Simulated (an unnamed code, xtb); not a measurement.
Isomers of C4H4OS in order of energy

5 gas-phase structures of C4H4OS, from a drawn sample of its isomers (lower ones may exist). Each was relaxed with GFN2-xTB; where two conformers were screened, the lower at r2SCAN-D4/def2-SVP//GFN2-xTB is listed:

A. `O=C1CC(=S)C1`, a singlet
B. `CC(=O)C=C=S`, a singlet
C. `Oc1ccsc1`, a singlet
D. `C=C1SCC1=O`, a singlet
E. `Sc1ccco1`, a singlet

Problem. Make a reasoned guess at their ranking by r2SCAN-D4/def2-SVP//GFN2-xTB single-point energy.

Solution. Calculated order at r2SCAN-D4/def2-SVP//GFN2-xTB: C (0.0), E (37.7), B (52.4), D (72.2), A (96.6) kJ/mol.

Energies above the lowest of each column, in kJ/mol; the last columns are at r2SCAN-D4/def2-SVP geometries and were run for some of them only (a dash: not run or not comparable):

```
structure  GFN2-xTB  HF/STO-3G  r2SCAN-D4/def2-SVP//GFN2-xTB  r2SCAN-D4/def2-SVP  CCSD(T)/def2-SVP + ΔMP2/def2-TZVPP
        C       8.9       14.2                           0.0                 0.0                                 0.0
        E       0.0        0.0                          37.7                36.4                                49.5
        B     102.8      169.3                          52.4                52.4                                72.5
        D      92.9       73.8                          72.2                71.3                                   –
        A      92.3      112.0                          96.6                   –                                   –
```

CCSD(T)/def2-SVP + ΔMP2/def2-TZVPP puts C lowest of those it was run on; GFN2-xTB picks E, HF/STO-3G picks E. Flexible structures stand in one conformer each, not always the lowest. Frequencies (r2SCAN-D4/def2-SVP) were run for B, C, E alone. The ΔMP2 step shifts differences by up to 28.4 kJ/mol, which makes them less sure. ΔMP2 is the change of the MP2 energy from the smaller to the larger basis.

Over these structures GFN2-xTB departs from r2SCAN-D4/def2-SVP//GFN2-xTB by 22.9 kJ/mol on average once a common shift is removed. The r2SCAN-D4/def2-SVP//GFN2-xTB energy: about 1.7 s on a shared host (unnamed code).

Hardware used for the timed runs behind this: 2 threads of Intel Xeon. The machines were shared with other jobs. The unnamed code was a development build.
